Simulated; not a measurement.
GeS (Pnma, No. 62)

Level of theory: PBE0-D3(BJ) (plane waves, PAW).

Cell: relaxed with PBE-D3(BJ): a = 10.657 Å, b = 3.681 Å, c = 4.356 Å, α = β = γ = 90.00°.

For GeS (Pnma, No. 62), the interlayer binding energy is 38.3 meV/Å².

Note: a distance lies near a switch of the dispersion term, which can move the cell.

The program is a quantum-chemistry and plane-wave code.
